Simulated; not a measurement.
# What a trial cell of LiCd3 relaxes into

Level of theory: DFT PBE, scalar-relativistic, plane waves, PAW. Cutoff 420 eV, Γ-centred k mesh, Gaussian smearing, no spin polarisation in the final step.

The start puts LiCd3 on the Li3N structure type (P6/mmm, No. 191), with Li in place of N, Cd in place of Li, at a guessed volume.

```yaml
crystal:
  lattice:
    - [4.44518, 0.00000, 0.00000]
    - [-2.22259, 3.84964, 0.00000]
    - [0.00000, 0.00000, 4.69143]
  atoms:
    - { symbol: Li, position: [0.00000, 0.00000, 0.00000] }
    - { symbol: Cd, position: [0.00000, 0.00000, 0.50000] }
    - { symbol: Cd, position: [0.33333, 0.66667, 0.00000] }
    - { symbol: Cd, position: [0.66667, 0.33333, 0.00000] }
```

Cell and atoms relax at zero pressure; the relaxation can't lower the symmetry of the start. After a coarse first stage the cell is made exact in the group found at 0.06 Å.

The zero of energy is the elements' standard structures at the same level; no fitted shifts are applied.

What does it relax into?

It keeps P6/mmm (No. 191). The result has the Li3N structure. Conventional cell: a = 4.956 Å, c = 5.293 Å. Around Li lie 2 Cd at 2.65 Å and 6 Cd at 2.86 Å; Cd on Wyckoff site b (1 atom of the primitive cell) has 2 Li at 2.65 Å; around Cd on Wyckoff site c (2 atoms of the primitive cell) lie 3 Li at 2.86 Å and 3 Cd at 2.86 Å.

```cif
data_structure
_symmetry_space_group_name_H-M 'P6/mmm'
_symmetry_Int_Tables_number 191
_cell_length_a 4.9557
_cell_length_b 4.9557
_cell_length_c 5.2927
_cell_angle_alpha 90.000
_cell_angle_beta 90.000
_cell_angle_gamma 120.000
_cell_volume 112.57
loop_
_atom_site_label
_atom_site_type_symbol
_atom_site_symmetry_multiplicity
_atom_site_Wyckoff_symbol
_atom_site_fract_x
_atom_site_fract_y
_atom_site_fract_z
_atom_site_occupancy
Li1 Li 1 a 0.00000 0.00000 0.00000 1
Cd1 Cd 1 b 0.00000 0.00000 0.50000 1
Cd2 Cd 2 c 0.33333 0.66667 0.00000 1
```

What are its volume, energy, density and gap?

The volume per atom is 28.14 Å³. The density is 5.08 g/cm³, the energy over the elements is 0.10 eV/atom and the gap on the 12×12×10 mesh is 0 eV (a metal).

The final run used a 12×12×10 mesh on its 4-atom cell and 0.10 eV smearing. The k mesh leaves about 4 meV/atom of noise in metals. A structure relaxed within its symmetry needn't be a true minimum. The steps took about 60 core-seconds in all.

Cost: 3 runs of about 0.99 core-minutes in all, on Intel Xeon 6975P-C (Granite Rapids) (shared hosts).